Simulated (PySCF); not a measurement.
# C3H3N (acrylonitrile) at 6 levels

Wanted: a comparison of 6 runs (HF/def2-SVP, HF/aug-cc-pVDZ, r2SCAN/STO-3G, B3LYP/6-31G*, PBE0/def2-SVP) of C3H3N (acrylonitrile). 

The results are computed with PySCF 2.14.0.

## 1. The structure to begin with

The species is C3H3N (7 atoms), meant as a singlet with charge 0. As SMILES, `C=CC#N`. The shape is that of a PBE0-D4/def2-TZVP optimisation.

Bond lengths: C1–C2 1.329 Å, C2–C3 1.423 Å, C3–N4 1.152 Å, C1–H5 1.083 Å, C1–H6 1.083 Å, C2–H7 1.085 Å. Angles: C1–C2–C3 122.7°, C2–C3–N4 178.9°, C1–C2–H7 121.5°, C3–C2–H7 115.8°, C2–C1–H5 121.6°, C2–C1–H6 120.6°, H5–C1–H6 117.9°.

## 2. Energy and forces at HF/def2-SVP (run 1)

Contents of run.py:

```python
import pyscf.grad
from pyscf import gto

mol = gto.M(
    atom='''
C       -0.540840       0.829550      -0.350560
C        0.371580       0.105220       0.289410
C        0.413320      -1.315880       0.218830
N        0.465120      -2.465750       0.175380
H       -1.304630       0.366690      -0.963300
H       -0.540500       1.909410      -0.272510
H        1.135950       0.570750       0.902750
''',
    basis='def2-svp',
    verbose=3,
    max_memory=1860,
)

mf = mol.RHF()
mf.conv_tol = 1e-10
mf.kernel()
if not mf.converged:
    mf = mf.newton().run(mf.mo_coeff, mf.mo_occ)

etot = mf.e_tot
print('E = %.10f Eh' % etot)
grad = mf.Gradients().kernel()
mf.analyze()
```

On the command line:

```
$ OMP_NUM_THREADS=1 python run.py
```

Log:

```text
converged SCF energy = -169.636636284786
E = -169.6366362848 Eh
--------------- RHF gradients ---------------
         x                y                z
0 C    -0.0040878005     0.0031940110    -0.0028700594
1 C     0.0036189013    -0.0197476369     0.0013181164
2 C    -0.0030804858     0.0634237808     0.0022335423
3 N     0.0023518343    -0.0473481872    -0.0016244677
4 H    -0.0003256158    -0.0008459128    -0.0003105977
5 H     0.0002189986     0.0008629608     0.0002318404
6 H     0.0013041679     0.0004609844     0.0010216257
----------------------------------------------
**** MO energy ****
MO #1   energy= -15.5774628115186  occ= 2
MO #2   energy= -11.2939051090046  occ= 2
MO #3   energy= -11.2879604823491  occ= 2
MO #4   energy= -11.2837508994011  occ= 2
MO #5   energy= -1.21517460269052  occ= 2
MO #6   energy= -1.09213511025036  occ= 2
MO #7   energy= -0.879956028004751 occ= 2
MO #8   energy= -0.727312523832164 occ= 2
MO #9   energy= -0.663436333064042 occ= 2
MO #10  energy= -0.583215959953523 occ= 2
MO #11  energy= -0.553548530321287 occ= 2
MO #12  energy= -0.523410086861569 occ= 2
MO #13  energy= -0.473679263952008 occ= 2
MO #14  energy= -0.399406565389886 occ= 2
MO #15  energy= 0.0879309426526733 occ= 0
MO #16  energy= 0.163454649608176  occ= 0
MO #17  energy= 0.207144004099684  occ= 0
MO #18  energy= 0.233755143801591  occ= 0
MO #19  energy= 0.238762816973506  occ= 0
MO #20  energy= 0.297813533728462  occ= 0
MO #21  energy= 0.331754531138381  occ= 0
MO #22  energy= 0.409828210406531  occ= 0
MO #23  energy= 0.453918446147612  occ= 0
MO #24  energy= 0.553050577758255  occ= 0
MO #25  energy= 0.655117354342892  occ= 0
MO #26  energy= 0.669110747856179  occ= 0
MO #27  energy= 0.709887740356504  occ= 0
MO #28  energy= 0.744647239529171  occ= 0
MO #29  energy= 0.766894884743543  occ= 0
MO #30  energy= 0.80117602752623   occ= 0
MO #31  energy= 0.829060987890922  occ= 0
MO #32  energy= 0.851852074861539  occ= 0
MO #33  energy= 0.876617921069362  occ= 0
MO #34  energy= 0.885607577931019  occ= 0
MO #35  energy= 0.897753641092304  occ= 0
MO #36  energy= 1.01317172432227   occ= 0
MO #37  energy= 1.04574700995421   occ= 0
MO #38  energy= 1.12470288451446   occ= 0
MO #39  energy= 1.16047925332338   occ= 0
MO #40  energy= 1.25347047120574   occ= 0
MO #41  energy= 1.30745609510873   occ= 0
MO #42  energy= 1.3924795323693    occ= 0
MO #43  energy= 1.4143199409071    occ= 0
MO #44  energy= 1.46673406802878   occ= 0
MO #45  energy= 1.59614018448239   occ= 0
MO #46  energy= 1.80073016150569   occ= 0
MO #47  energy= 1.87359781927358   occ= 0
MO #48  energy= 1.8783193228302    occ= 0
MO #49  energy= 1.90154206212081   occ= 0
MO #50  energy= 1.9616619761664    occ= 0
MO #51  energy= 1.99369729366444   occ= 0
MO #52  energy= 2.07566372329744   occ= 0
MO #53  energy= 2.08564511622302   occ= 0
MO #54  energy= 2.19019983126227   occ= 0
MO #55  energy= 2.21198077040333   occ= 0
MO #56  energy= 2.33313076592737   occ= 0
MO #57  energy= 2.41998892396788   occ= 0
MO #58  energy= 2.58917019644319   occ= 0
MO #59  energy= 2.59972842989677   occ= 0
MO #60  energy= 2.61717005191117   occ= 0
MO #61  energy= 2.6268500434304    occ= 0
MO #62  energy= 2.664813502629     occ= 0
MO #63  energy= 2.7698492036546    occ= 0
MO #64  energy= 3.01659825209288   occ= 0
MO #65  energy= 3.09630314602115   occ= 0
MO #66  energy= 3.21312183476723   occ= 0
MO #67  energy= 3.2673535163341    occ= 0
MO #68  energy= 3.38121061970963   occ= 0
MO #69  energy= 3.47691469811185   occ= 0
MO #70  energy= 3.70671597019273   occ= 0
MO #71  energy= 3.94530022938589   occ= 0
 ** Mulliken atomic charges  **
charge of    0C =     -0.11929
charge of    1C =     -0.11960
charge of    2C =      0.11800
charge of    3N =     -0.23109
charge of    4H =      0.11514
charge of    5H =      0.11319
charge of    6H =      0.12365
Dipole moment(X, Y, Z, Debye): -0.58380,  4.18675, -0.14154
```

Run time: 9 s. Hardware: 1 thread of Intel Xeon at 2.50GHz (Skylake/Cascade Lake), shared host; peak memory 0.14 GiB.

## 3. Energy and gradient at HF/aug-cc-pVDZ (run 2)

Contents of input.xyz:

```xyz
7
C3H3N
C     -0.540840     0.829550    -0.350560
C      0.371580     0.105220     0.289410
C      0.413320    -1.315880     0.218830
N      0.465120    -2.465750     0.175380
H     -1.304630     0.366690    -0.963300
H     -0.540500     1.909410    -0.272510
H      1.135950     0.570750     0.902750
```

Contents of input.py:

```python
import pyscf.grad
from pyscf import gto

mol = gto.M(
    atom='input.xyz',
    basis='aug-cc-pvdz',
    max_memory=1860,
    verbose=3,
)

mf = mol.RHF()
mf.conv_tol = 1e-10
mf.kernel()
if not mf.converged:
    mf = mf.newton().run(mf.mo_coeff, mf.mo_occ)

energy = mf.e_tot
print('E = %.10f Eh' % energy)
grad = mf.Gradients().kernel()
mf.analyze()
```

On the command line:

```
$ OMP_NUM_THREADS=1 python input.py
```

Log:

```text
converged SCF energy = -169.788493652172
[... 20 lines left out ...]
MO #9   energy= -0.663491418861637 occ= 2
[... 9 lines left out ...]
MO #19  energy= 0.0943586855592282 occ= 0
[... 9 lines left out ...]
MO #29  energy= 0.189129255489012  occ= 0
[... 9 lines left out ...]
MO #39  energy= 0.35942949777812   occ= 0
[... 9 lines left out ...]
MO #49  energy= 0.543519212704228  occ= 0
[... 9 lines left out ...]
MO #59  energy= 0.699547749517419  occ= 0
[... 9 lines left out ...]
MO #69  energy= 0.972188488346082  occ= 0
[... 9 lines left out ...]
MO #79  energy= 1.38538794456318   occ= 0
[... 9 lines left out ...]
MO #89  energy= 1.7333254569029    occ= 0
[... 9 lines left out ...]
MO #99  energy= 2.06589009897066   occ= 0
[... 9 lines left out ...]
MO #109 energy= 2.64459547446614   occ= 0
[... 9 lines left out ...]
MO #119 energy= 3.60786094686048   occ= 0
[... 8 lines left out ...]
Dipole moment(X, Y, Z, Debye): -0.57918,  4.34617, -0.12655
```

It took 34 s on 1 thread of Intel Xeon at 2.50GHz (Skylake/Cascade Lake), shared host; peak memory 0.31 GiB.

## 4. Energy and gradient at r2SCAN/STO-3G (run 3)

Contents of input.py:

```python
import pyscf.grad
from pyscf import gto, dft

mol = gto.M(
    atom='''
C     -0.540840     0.829550    -0.350560
C      0.371580     0.105220     0.289410
C      0.413320    -1.315880     0.218830
N      0.465120    -2.465750     0.175380
H     -1.304630     0.366690    -0.963300
H     -0.540500     1.909410    -0.272510
H      1.135950     0.570750     0.902750
''',
    verbose=3,
    max_memory=1860,
    charge=0,
    basis='sto-3g',
)

calc0 = dft.RKS(mol, xc='r2scan')
calc0.grids.level = 5
calc0.conv_tol = 1e-10
calc0.kernel()
if not calc0.converged:
    calc0 = calc0.newton().run(calc0.mo_coeff, calc0.mo_occ)

energy = calc0.e_tot
print('E = %.10f Eh' % energy)
grad = calc0.Gradients().kernel()
dip = calc0.dip_moment()
pop, q = calc0.mulliken_pop()
```

On the command line:

```
$ OMP_NUM_THREADS=1 python input.py
```

Log:

```text
converged SCF energy = -168.582232346676
E = -168.5822323467 Eh
--------------- RKS gradients ---------------
         x                y                z
0 C     0.0075507308    -0.0079656129     0.0051528902
1 C    -0.0059941661    -0.0043347592    -0.0048607124
2 C     0.0037751707    -0.1129191029    -0.0052546248
3 N    -0.0057549274     0.1398713629     0.0056961950
4 H     0.0083717667     0.0038637557     0.0066260885
5 H     0.0011765539    -0.0116979314     0.0000535008
6 H    -0.0091677625    -0.0064149205    -0.0074172481
----------------------------------------------
Dipole moment(X, Y, Z, Debye): -0.36956,  3.06869, -0.05949
 ** Mulliken pop  **
pop of  0 C 1s            1.99119
pop of  0 C 2s            1.19886
pop of  0 C 2px           0.97317
pop of  0 C 2py           1.00963
pop of  0 C 2pz           0.96344
pop of  1 C 1s            1.99072
pop of  1 C 2s            1.14447
pop of  1 C 2px           1.01697
pop of  1 C 2py           0.90870
pop of  1 C 2pz           1.02400
pop of  2 C 1s            1.99343
pop of  2 C 2s            1.06118
pop of  2 C 2px           0.97807
pop of  2 C 2py           0.90822
pop of  2 C 2pz           0.98203
pop of  3 N 1s            1.99718
pop of  3 N 2s            1.81326
pop of  3 N 2px           1.04100
pop of  3 N 2py           1.29802
pop of  3 N 2pz           1.03947
pop of  4 H 1s            0.89112
pop of  5 H 1s            0.89370
pop of  6 H 1s            0.88218
 ** Mulliken atomic charges  **
charge of    0C =     -0.13628
charge of    1C =     -0.08486
charge of    2C =      0.07706
charge of    3N =     -0.18892
charge of    4H =      0.10888
charge of    5H =      0.10630
charge of    6H =      0.11782
```

It took 21 s on 1 thread of Intel Xeon at 2.50GHz (Skylake/Cascade Lake), shared host; peak memory 0.32 GiB.

Runs 4 to 5 aren't shown in full; the table further down has their settings and results.

## 5. Energy and forces at PBE0/def2-SVP (run 6)

Contents of job.py:

```python
import pyscf.grad
from pyscf import gto, dft

mol = gto.M(
    atom='''
C     -1.022039     1.567622    -0.662462
C      0.702184     0.198837     0.546906
C      0.781062    -2.486653     0.413529
N      0.878949    -4.659592     0.331420
H     -2.465393     0.692944    -1.820373
H     -1.021397     3.608262    -0.514969
H      2.146634     1.078561     1.705950
''',
    spin=0,
    basis='def2-svp',
    unit='bohr',
    max_memory=1860,
    verbose=3,
)

ks = dft.RKS(mol)
ks.xc = 'pbe0'
ks.grids.level = 5
ks.conv_tol = 1e-10
ks.kernel()
if not ks.converged:
    ks = ks.newton().run(ks.mo_coeff, ks.mo_occ)

etot = ks.e_tot
print(f'total energy: {etot:.8f} hartree')
grad = ks.Gradients().kernel()
ks.analyze()
```

On the command line:

```
$ OMP_NUM_THREADS=1 python job.py
```

Log:

```text
converged SCF energy = -170.493868901812
total energy: -170.49386890 hartree
--------------- RKS gradients ---------------
         x                y                z
0 C     0.0024776691    -0.0029483080     0.0016683750
1 C    -0.0017380732     0.0047240284    -0.0009835644
2 C    -0.0001791973    -0.0138344152    -0.0011258386
3 N    -0.0007228669     0.0195200892     0.0008548450
4 H     0.0049116445     0.0027757971     0.0039234539
5 H     0.0000849253    -0.0069397412    -0.0004323862
6 H    -0.0048339161    -0.0032974252    -0.0039050880
----------------------------------------------
**** MO energy ****
MO #1   energy= -14.3952242211695  occ= 2
MO #2   energy= -10.2926284777413  occ= 2
MO #3   energy= -10.2792174764133  occ= 2
MO #4   energy= -10.278017072418   occ= 2
MO #5   energy= -0.931817954261224 occ= 2
MO #6   energy= -0.838773845738911 occ= 2
MO #7   energy= -0.674943840374959 occ= 2
MO #8   energy= -0.556332455187736 occ= 2
MO #9   energy= -0.499423522851528 occ= 2
MO #10  energy= -0.429100022660335 occ= 2
MO #11  energy= -0.402032519284962 occ= 2
MO #12  energy= -0.377563706064989 occ= 2
MO #13  energy= -0.35625176373797  occ= 2
MO #14  energy= -0.308541956476406 occ= 2
MO #15  energy= -0.0564908400349995 occ= 0
MO #16  energy= 0.0287417523509248 occ= 0
MO #17  energy= 0.0954114075597496 occ= 0
MO #18  energy= 0.0982908960120663 occ= 0
MO #19  energy= 0.11921181045382   occ= 0
MO #20  energy= 0.1253651356532    occ= 0
MO #21  energy= 0.211174515877625  occ= 0
MO #22  energy= 0.262779480558904  occ= 0
MO #23  energy= 0.303083001392924  occ= 0
MO #24  energy= 0.396023503595497  occ= 0
MO #25  energy= 0.464740512039183  occ= 0
MO #26  energy= 0.488993874472052  occ= 0
MO #27  energy= 0.506998127502759  occ= 0
MO #28  energy= 0.548270381553402  occ= 0
MO #29  energy= 0.576220661364624  occ= 0
MO #30  energy= 0.594683281460089  occ= 0
MO #31  energy= 0.633875037618811  occ= 0
MO #32  energy= 0.657330363078525  occ= 0
MO #33  energy= 0.667436631669786  occ= 0
MO #34  energy= 0.679400935322574  occ= 0
MO #35  energy= 0.694663236087547  occ= 0
MO #36  energy= 0.799811224319442  occ= 0
MO #37  energy= 0.820315141224553  occ= 0
MO #38  energy= 0.879118282285978  occ= 0
MO #39  energy= 0.930711011331189  occ= 0
MO #40  energy= 1.01201492377948   occ= 0
MO #41  energy= 1.09849249196336   occ= 0
MO #42  energy= 1.12235436874183   occ= 0
MO #43  energy= 1.17384447800988   occ= 0
MO #44  energy= 1.21924839704474   occ= 0
MO #45  energy= 1.33837324136559   occ= 0
MO #46  energy= 1.54271158310033   occ= 0
MO #47  energy= 1.60496729542821   occ= 0
MO #48  energy= 1.61615311826588   occ= 0
MO #49  energy= 1.63719139567957   occ= 0
MO #50  energy= 1.69660972339608   occ= 0
MO #51  energy= 1.72368178113221   occ= 0
MO #52  energy= 1.79311299340601   occ= 0
MO #53  energy= 1.81135521523211   occ= 0
MO #54  energy= 1.90395965964193   occ= 0
MO #55  energy= 1.92758257881032   occ= 0
MO #56  energy= 2.03909547008166   occ= 0
MO #57  energy= 2.12431663006061   occ= 0
MO #58  energy= 2.26287649864564   occ= 0
MO #59  energy= 2.27681964711004   occ= 0
MO #60  energy= 2.30219413573714   occ= 0
MO #61  energy= 2.31724357220576   occ= 0
MO #62  energy= 2.35002414817126   occ= 0
MO #63  energy= 2.45209138153961   occ= 0
MO #64  energy= 2.68487310076915   occ= 0
MO #65  energy= 2.76475910094283   occ= 0
MO #66  energy= 2.8738538865859    occ= 0
MO #67  energy= 2.9297752047452    occ= 0
MO #68  energy= 3.02662506491242   occ= 0
MO #69  energy= 3.12508242856849   occ= 0
MO #70  energy= 3.34827856353314   occ= 0
MO #71  energy= 3.55680494973859   occ= 0
 ** Mulliken atomic charges  **
charge of    0C =     -0.16516
charge of    1C =     -0.12308
charge of    2C =      0.09880
charge of    3N =     -0.20171
charge of    4H =      0.12780
charge of    5H =      0.12565
charge of    6H =      0.13770
Dipole moment(X, Y, Z, Debye): -0.46489,  3.79088, -0.07983
```

Run time: 32 s. Hardware: 1 thread of Intel Xeon at 2.50GHz (Skylake/Cascade Lake), shared host; peak memory 0.72 GiB.

## 6. The series

```
run                               level  integration grid  Cartesian functions  energy (Eh)  dipole moment (D)  HOMO energy (eV)  LUMO energy (eV)  wall time
  1                         HF/def2-SVP                 –                   no  -169.636636               4.23            -10.87              2.39        9 s
  2                      HF/aug-cc-pVDZ                 –                   no  -169.788494               4.39            -10.87              0.74       34 s
  3                       r2SCAN/STO-3G                 5                   no  -168.582232               3.09             -5.77              0.19       21 s
  4  B3LYP/6-31G* (spherical functions)                 5                   no  -170.826711               3.85             -7.90             -1.46       31 s
  5  B3LYP/6-31G* (Cartesian functions)                 5                  yes  -170.831065               3.86             -7.91             -1.47       29 s
  6                       PBE0/def2-SVP                 5                   no  -170.493869               3.82             -8.40             -1.54       32 s
```

## 7. Outcome

```
                       quantity          value
            run 6: total energy  -170.49387 Eh
           run 6: dipole moment         3.82 D
             run 6: HOMO energy       -8.40 eV
             run 6: LUMO energy       -1.54 eV
           run 6: HOMO–LUMO gap        6.86 eV
run 6: largest force on an atom     1.005 eV/Å
```

What this shows: The dipole moment (its size) runs from 3.09 D (r2SCAN/STO-3G) to 4.39 D (HF/aug-cc-pVDZ). The two ends differ in method and basis. The HOMO–LUMO gap runs from 5.95 eV (r2SCAN/STO-3G) to 13.26 eV (HF/def2-SVP). Totals of different functionals can't be ranked against each other. In run 3 the basis is minimal, so the values are rough. All runs together took 2.6 min, the longest 34 s.
